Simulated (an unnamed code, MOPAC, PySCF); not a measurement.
Noncovalent pair: HCl (SMILES Cl) (first 2 atoms) with H2S (SMILES S); geometry from B3LYP-D3(BJ)/def2-TZVP, rigid monomers moved along the line of their centres of mass till H2···S3 is 4.30 Å.
(charge 0, multiplicity 1):
```xyz
5

Cl    -0.2347     0.3158    -0.7019
H     -0.5117     0.4862     0.5567
S     -1.2352     0.7445     4.7852
H      0.0588     0.5099     5.0595
H     -1.5497    -0.5600     4.8483
```

Counterpoise-corrected where a basis set is named; no monomer relaxation. Rows marked so take none.

Cores are frozen in the correlated methods. CBS: X⁻³ extrapolation of the correlation energy, Hartree–Fock from the larger set. Rows in 3-21G, 6-31G*, LANL2DZ, STO-3G carry no dispersion term and start afresh at each structure (6-31G* with six Cartesian d functions). LANL2DZ brings its own core potentials from Na on. The state that PM6, PM7 reach isn't checked; PM7 holds dispersion and hydrogen-bond terms.

Codes used: unnamed code; MOPAC for PM6, PM7 (differences of heats of formation); PySCF for 3-21G rows, 6-31G* rows, LANL2DZ rows, STO-3G rows, the dispersion terms. Values without a source in brackets are computed.

Other levels give for the interaction energy: PBE/def2-TZVPPD -2.8; B3LYP/def2-TZVPPD -2.1; B3LYP-D3(BJ)/def2-TZVPPD -2.9; wB97M-V/def2-TZVPPD -2.9; MP2/CBS(aug-cc-pV(T+d)Z, aug-cc-pV(Q+d)Z) + ΔCCSD(T)/aug-cc-pV(T+d)Z -2.9 kJ/mol.

Common cheap choices:

```tsv
level	interaction energy (kJ/mol)	less -2.9 (MP2/CBS(aug-cc-pV(T+d)Z, aug-cc-pV(Q+d)Z) + ΔCCSD(T)/aug-cc-pV(T+d)Z)
PM6	-1.9	1.0
PM7	-2.6	0.2
HF/STO-3G (no counterpoise)	-1.1	1.8
HF/3-21G (no counterpoise)	-2.8	0.1
HF/6-31G* (no counterpoise)	-2.8	0.1
B3LYP/3-21G (no counterpoise)	-2.8	0.1
B3LYP/6-31G* (no counterpoise)	-2.7	0.2
B3LYP/LANL2DZ (no counterpoise)	-2.8	0.1
```
